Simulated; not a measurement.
Input file:

```yaml
crystal:
  periodic: [false, false, false]
  atoms:
    - {symbol: Si, position_ang: [-1.658112, 0.000000, 0.000000]}
    - {symbol: H, position_ang: [-2.152983, 1.399708, 0.000000]}
    - {symbol: H, position_ang: [-2.152983, -0.699854, 1.212183]}
    - {symbol: H, position_ang: [-2.152983, -0.699854, -1.212182]}
    - {symbol: H, position_ang: [0.205888, 0.000000, 0.000000]}
    - {symbol: S, position_ang: [1.648888, 0.000000, 0.000000]}
basis:
  gaussian: {orbitals: def2-mTZVP}
magnetization: {spin_polarized: false, initial_magnetization: 2}
correlation: {method: ccsd, electrons: outside_noble_gas}
```

```sh
$ dft run in.yaml --threads 1 --pin off --events-out ev --progress --plain --max-ram 2393MiB
```

Log:

```
521 factors; integrals over basis functions are off by at most 8.5e-4 eV
mean field evaluation 1: about -18739.1216 eV, gradient 1.1e1 eV
mean field evaluation 2: about -18739.1220 eV, gradient 1.1e1 eV
mean field evaluation 4: about -18740.0292 eV, gradient 1.1e0 eV
mean field evaluation 8: about -18740.0388 eV, gradient 2.1e-3 eV
mean field evaluation 16: about -18740.0385 eV, gradient 1.1e-1 eV
mean field evaluation 32: about -18740.0388 eV, gradient 2.6e-6 eV
mean field evaluation 64: about -18740.0388 eV, gradient 3.7e-6 eV
mean field evaluation 96: about -18737.7743 eV, gradient 6.9e-2 eV
mean field evaluation 128: about -18737.7744 eV, gradient 1.7e-4 eV
mean field -18740.03878728 eV, -688.6837229779 hartree, gradient 3.3e-6 eV, S^2 2.000000; 7 other end points of the search recorded, 0 dependent functions left out
determinant -18740.03878728 eV, -688.6837229779 hartree, with singles and doubles -18746.42640198 eV, -688.9184634887 hartree
determinant -18737.77439167 eV, -688.6005079741 hartree, with singles and doubles -18744.07418951 eV, -688.8320212745 hartree
10 core orbitals not correlated: weight in the atoms' cores, before any rotation towards them, 1.000 or more for the frozen orbitals, at most 0.000 for the correlated occupied ones
reference -18740.03878728 eV, -688.6837229779 hartree; 8, 6 occupied and 38, 40 virtual orbitals, 521 factors
second order -5.14600765 eV of doubles, -0.13190420 eV of singles
cycle   1  -6.37402628 eV  change   -1.7e-1 eV  update   2.0e-2
cycle   2  -6.39107302 eV  change   -1.7e-2 eV  update   5.8e-3
cycle   3  -6.39459481 eV  change   -3.5e-3 eV  update   1.8e-3
cycle   4  -6.39516409 eV  change   -5.7e-4 eV  update   5.3e-4
cycle   5  -6.39516789 eV  change   -3.8e-6 eV  update   2.0e-4
cycle   6  -6.39521145 eV  change   -4.4e-5 eV  update   5.6e-5
cycle   7  -6.39524060 eV  change   -2.9e-5 eV  update   2.0e-5
cycle   8  -6.39524563 eV  change   -5.0e-6 eV  update   6.9e-6
Total energy: -18746.43403291 eV, -688.9187439200 hartree
```

Ran on 1 thread of Arm Neoverse V2, shared host: 3.1 s wall, 0.2 GiB peak host memory.
